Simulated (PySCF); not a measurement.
# Na₂+: from the state search to spectroscopic constants

The task here is to estimate one member of a computed series from the others.

Program: PySCF 2.14.0. Level of theory: Na STO-3G, no relativity. These are calculated values, not measurements.

Set-up of the first run:

The job is set up so:

* atoms: Na, Na
* charge: 1
* basis: Na STO-3G
* Hamiltonian: no relativity
* basis functions: 18
* electrons treated: 21
* masses in u: 22.9898, 22.9898
* levels: PBE0, PBE, r²SCAN, BLYP, B3LYP, B97-3, HSE06, HF, MP2, SCS-MP2, CCSD, CCSD(T)
* grid: 80 radial by 434 angular points
* occupations: held fixed by the projection of orbital angular momentum
* dissociation limit: Na+ + Na, each in its ground configuration
* starting distance in angstrom: 3.250
* values of 2S to try: 1, 3

Started as:

```
$ OMP_NUM_THREADS=1 python dia.py task.json out
```

Among the steps run: Set-up; PBE0 along the bond; PBE; r²SCAN; BLYP (GGA); B3LYP (global hybrid GGA); B97-3; HSE06; UHF; Correlated methods on the Hartree–Fock reference.

One table of the session follows, with a row left open; its other results are not shown here.

Energy (eV) from each level's lowest point:

```
R (Å)    UHF  UHF-MP2  UHF-SCS-MP2  UHF-CCSD  UHF-CCSD(T)
2.140  0.489    0.458        0.459       n/a          n/a
2.240  0.219    0.198        0.199     0.196        0.197
2.340  0.059    0.048        0.048     0.047        0.048
2.414  0.005    0.000        0.000     0.000        0.000
2.489  0.000    0.000        0.000     0.001        0.001
2.564      ?        ?            ?         ?            ?
2.663  0.147    0.155        0.155     0.158        0.157
2.788  0.352    0.363        0.365     0.367        0.366
2.937  0.666    0.678        0.680     0.683        0.681
3.136  1.131    1.139        1.144       n/a          n/a
```

Q: Estimate the row for R (Å) = 2.564 from the others.

Worked estimate for «UHF». A straight line through the neighbours (2.489, 0.000) and (2.663, 0.147) gives 0.000 + (0.147 − 0.000) × (2.564 − 2.489) / (2.663 − 2.489) = 0.063; a parabola fitted to 4 rows on both sides gives 0.043.

The run gave: UHF: 0.039; UHF-MP2: 0.043; UHF-SCS-MP2: 0.043; UHF-CCSD: 0.045; UHF-CCSD(T): 0.044. In «UHF» the line misses by +0.024 and the parabola by +0.004.

Lowest PBE0 solution found, without spin–orbit coupling: ²Σg⁺ (doublet), unpaired electrons σ ↑.
